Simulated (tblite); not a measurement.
**GFN1-xTB run of C3H6OS (SMILES CC(S)C=O)**

What is the solvation energy at fixed shape (ALPB, ether) of C3H6OS at GFN1-xTB? The job is set up through a Python script.

Program for the calculation: tblite 0.8.0.

5 further runs of the same task are left out: 1 that didn't finish, 4 set aside as unsound or not needed.

## 1. The structure to begin with

C3H6OS: 11 atoms, total charge 0, spin state singlet. SMILES: `CC(S)C=O`. The shape is that of a GFN2-xTB optimisation. This is one conformer, not always the lowest.

Bond lengths: C1–C2 1.515 Å, C2–S3 1.844 Å, C2–C4 1.504 Å, C4–O5 1.199 Å, C1–H6 1.087 Å, C1–H7 1.088 Å, C1–H8 1.088 Å, C2–H9 1.092 Å, S3–H10 1.332 Å, C4–H11 1.106 Å. Some angles: C1–C2–S3 112.2°, C1–C2–C4 114.3°, S3–C2–C4 102.1°, C2–C4–O5 124.8°, C1–C2–H9 112.4°, S3–C2–H9 103.9°, C4–C2–H9 110.9°, C2–C1–H6 110.7°, C2–C1–H7 110.0°, C2–C1–H8 109.5°.

## 2. A calculation of the kind “dissociation” at GFN1-xTB

Contents of geom.xyz:

```xyz
11

C     -0.348790     0.831780     0.897750
C      0.149420    -0.460140     0.283220
S      1.902190    -0.336410    -0.277350
C     -0.559080    -0.858410    -0.982490
O     -1.259100    -0.133990    -1.631900
H      0.316510     1.160420     1.692130
H     -0.409900     1.606990     0.136580
H     -1.344030     0.678060     1.309710
H      0.160640    -1.284230     0.998920
H      1.706230     0.681370    -1.114420
H     -0.314090    -1.885430    -1.312160
```

Contents of run.py:

```python
import json
import numpy as np
from tblite.interface import Calculator
from tblite.interface import symbols_to_numbers

symbols = list(map(str, np.loadtxt("geom.xyz", skiprows=2, usecols=0, dtype=str, ndmin=1)))
numbers = np.array(symbols_to_numbers(symbols))
positions = np.loadtxt("geom.xyz", skiprows=2, usecols=(1, 2, 3), ndmin=2) / 0.5291772

def run(atoms, charge, uhf):
    xtb = Calculator("GFN1-xTB", numbers[atoms], positions[atoms], charge=charge, uhf=uhf)
    xtb.set("verbosity", 0)
    xtb.add("spin-polarization", 1.0)
    return xtb.singlepoint()

sp = run(list(range(len(numbers))), 0, 0)
a, b = [0, 1, 2, 3, 4, 5, 6, 7, 8, 10], [9]  # atoms on either side of the bond
channels = [[0, 1, 0, 1], [1, 0, -1, 0]]  # charge and unpaired electrons of a, then of b
print(f"whole molecule: E = {sp.get('energy'):.8f} Eh")
print("fragment a:", " ".join(symbols[i] for i in a), "  fragment b:", " ".join(symbols[i] for i in b))
de = []
for qa, na, qb, nb in channels:
    ea, eb = run(a, qa, na).get("energy"), run(b, qb, nb).get("energy")
    de.append(float(ea + eb - sp.get("energy")))
    print(f"a({qa:+d}, {na}) + b({qb:+d}, {nb}): E(a) = {ea:.6f}, E(b) = {eb:.6f} Eh, snapping energy {de[-1] * 627.5095:.3f} kcal/mol")
out = {k: np.asarray(sp.get(k)).tolist() for k in ("energy", "gradient", "charges", "dipole", "orbital-energies", "orbital-occupations")}
out.update(symbols=symbols, positions=(positions * 0.529177210903).tolist(), snap=de)
json.dump(out, open("results.json", "w"))
```

Launch:

```console
$ python run.py
```

The log of the run:

```text
whole molecule: E = -17.95242856 Eh
fragment a: C C S C O H H H H H   fragment b: H
a(+0, 1) + b(+0, 1): E(a) = -17.347628, E(b) = -0.437242 Eh, snapping energy 105.145 kcal/mol
a(+1, 0) + b(-1, 0): E(a) = -16.781386, E(b) = -0.567809 Eh, snapping energy 378.535 kcal/mol
```

Run time: 0.61 s. Hardware: 1 thread of Intel Xeon at 2.50GHz (Skylake/Cascade Lake), shared host.

## 3. A calculation of the kind “dissociation” at GFN1-xTB (ALPB ether)

Contents of molecule.sdf:

```

     RDKit          3D

 11 10  0  0  0  0  0  0  0  0999 V2000
   -0.3488    0.8318    0.8978 C   0  0  0  0  0  0  0  0  0  0  0  0
    0.1494   -0.4601    0.2832 C   0  0  2  0  0  0  0  0  0  0  0  0
    1.9022   -0.3364   -0.2774 S   0  0  0  0  0  0  0  0  0  0  0  0
   -0.5591   -0.8584   -0.9825 C   0  0  0  0  0  0  0  0  0  0  0  0
   -1.2591   -0.1340   -1.6319 O   0  0  0  0  0  0  0  0  0  0  0  0
    0.3165    1.1604    1.6921 H   0  0  0  0  0  0  0  0  0  0  0  0
   -0.4099    1.6070    0.1366 H   0  0  0  0  0  0  0  0  0  0  0  0
   -1.3440    0.6781    1.3097 H   0  0  0  0  0  0  0  0  0  0  0  0
    0.1606   -1.2842    0.9989 H   0  0  0  0  0  0  0  0  0  0  0  0
    1.7062    0.6814   -1.1144 H   0  0  0  0  0  0  0  0  0  0  0  0
   -0.3141   -1.8854   -1.3122 H   0  0  0  0  0  0  0  0  0  0  0  0
  2  1  1  0
  3  2  1  0
  4  2  1  0
  5  4  2  0
  6  1  1  0
  7  1  1  0
  8  1  1  0
  2  9  1  1
 10  3  1  0
 11  4  1  0
M  END
$$$$
```

Contents of xtb_job.py:

```python
import json
import numpy as np
from tblite.interface import Calculator
from rdkit import Chem

mol = Chem.MolFromMolFile("molecule.sdf", removeHs=False, sanitize=False)
symbols = [a.GetSymbol() for a in mol.GetAtoms()]
numbers = np.array([a.GetAtomicNum() for a in mol.GetAtoms()])
positions = mol.GetConformer().GetPositions() / 0.5291772

def run(atoms, charge, uhf):
    calc = Calculator("GFN1-xTB", numbers[atoms], positions[atoms], charge=charge, uhf=uhf)
    calc.set("verbosity", 0)
    calc.add("spin-polarization", 1.0)
    calc.add("alpb-solvation", "ether")
    return calc.singlepoint()

wfn = run(list(range(len(numbers))), 0, 0)
a, b = [0, 1, 2, 3, 5, 6, 7, 8, 9, 10], [4]  # atoms on either side of the bond
channels = [[0, 0, 0, 0], [1, 1, -1, 1], [-1, 1, 1, 1]]  # charge and unpaired electrons of a, then of b
print(f"whole molecule: E = {wfn.get('energy'):.8f} Eh")
print("fragment a:", " ".join(symbols[i] for i in a), "  fragment b:", " ".join(symbols[i] for i in b))
de = []
for qa, na, qb, nb in channels:
    ea, eb = run(a, qa, na).get("energy"), run(b, qb, nb).get("energy")
    de.append(float(ea + eb - wfn.get("energy")))
    print(f"a({qa:+d}, {na}) + b({qb:+d}, {nb}): E(a) = {ea:.6f}, E(b) = {eb:.6f} Eh, snapping energy {de[-1] * 27.211386:.3f} eV")
out = {k: np.asarray(wfn.get(k)).tolist() for k in ("energy", "gradient", "charges", "dipole", "orbital-energies", "orbital-occupations")}
out.update(symbols=symbols, positions=(positions * 0.529177210903).tolist(), snap=de)
json.dump(out, open("results.json", "w"))
```

Launch:

```console
$ python xtb_job.py
```

The log of the run:

```text
whole molecule: E = -17.96134017 Eh
fragment a: C C S C H H H H H H   fragment b: O
a(+0, 0) + b(+0, 0): E(a) = -13.132803, E(b) = -4.343592 Eh, snapping energy 13.196 eV
a(+1, 1) + b(-1, 1): E(a) = -12.689023, E(b) = -4.808773 Eh, snapping energy 12.614 eV
a(-1, 1) + b(+1, 1): E(a) = -13.393130, E(b) = -3.496290 Eh, snapping energy 29.168 eV
```

It took 0.51 s on 1 thread of Intel Xeon at 2.50GHz (Skylake/Cascade Lake), shared host.

## 4. Outcome

At GFN1-xTB:

| quantity | value |
| --- | --- |
| gas phase: total energy | -17.95243 Eh |
| gas phase: dipole moment | 2.66 D |
| gas phase: HOMO energy | -11.48 eV |
| gas phase: LUMO energy | -7.93 eV |
| gas phase: HOMO–LUMO gap | 3.55 eV |
| gas phase: largest force on an atom | 0.528 eV/Å |
| ALPB, ether: total energy | -17.96134 Eh |
| ALPB, ether: dipole moment | 2.87 D |
| ALPB, ether: HOMO energy | -11.28 eV |
| ALPB, ether: LUMO energy | -7.85 eV |
| ALPB, ether: HOMO–LUMO gap | 3.43 eV |
| ALPB, ether: largest force on an atom | 0.699 eV/Å |
| energy change from gas to solvent at fixed shape | -0.242 eV |

In words: The solvent model (ALPB, ether) lowers the energy by 0.24 eV (−5.6 kcal/mol) at the same shape. The largest force (ALPB, ether) is 0.70 eV/Å: the shape isn't a stationary point for this species at this level. The largest force (gas phase) is 0.53 eV/Å: the shape isn't a stationary point for this species at this level. Mulliken charges (gas phase) run from -0.48 on O5 to +0.38 on C4. Mulliken charges (ALPB, ether) run from -0.51 on O5 to +0.38 on C4.
